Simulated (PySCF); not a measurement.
C₃H₄N₂O.
SMILES: `CC1=NC=NO1`

Theory: EOM-IP-CCSD/aug-cc-pVDZ in PySCF, restricted Hartree–Fock reference, frozen core, non-relativistic, gas phase, PBE0-D3(BJ)/def2-SVP geometry.

Hartree–Fock orbital energies give these Koopmans values (eV): HOMO 10.86, HOMO-1 12.88, HOMO-2 12.89, HOMO-3 14.11, HOMO-4 15.81, HOMO-5 16.14, HOMO-6 16.25, HOMO-7 16.73.

**Question.** What vertical ionisation energies does EOM-IP-CCSD give?

**Answer.** 
```tsv
leading hole (HF orbital)	Koopmans (eV)	EOM-IP-CCSD (eV)	change (eV)	one-hole share
HOMO	10.86	10.62	-0.24	0.95
HOMO-1	12.88	10.99	-1.89	0.94
HOMO-2	12.89	11.90	-0.99	0.94
HOMO-3	14.11	12.12	-1.99	0.94
HOMO-4	15.81	14.54	-1.27	0.95
HOMO-6	16.25	14.65	-1.60	0.95
HOMO-5	16.14	15.02	-1.12	0.94
HOMO-7	16.73	15.39	-1.34	0.95
```

**Question.** Does the order of the lines follow the orbital energies?

**Answer.** No: the HOMO-6 hole (14.65 eV) falls below the HOMO-5 hole (15.02 eV). The corrections run from -1.99 to -0.24 eV, with a mean of -1.31 eV over the 8 lines; no line lies above its Koopmans value. Koopmans values leave out both the relaxation of the orbitals and the change in correlation energy.

**Question.** At what kinetic energies would He I light (21.22 eV) eject these electrons?

**Answer.** 10.60 eV (HOMO), 10.23 eV (HOMO-1), 9.32 eV (HOMO-2), 9.10 eV (HOMO-3), 6.68 eV (HOMO-4), 6.57 eV (HOMO-6), 6.20 eV (HOMO-5), 5.83 eV (HOMO-7).

Lines less than 0.15 eV apart could change places at a higher level. One root was sought for each valence orbital with −ε under 21 eV, eight at most, so deeper holes and satellites are missing; no vibrational structure.

Time: 9.7 min wall. Hardware: Arm Neoverse V2, one thread (shared host).
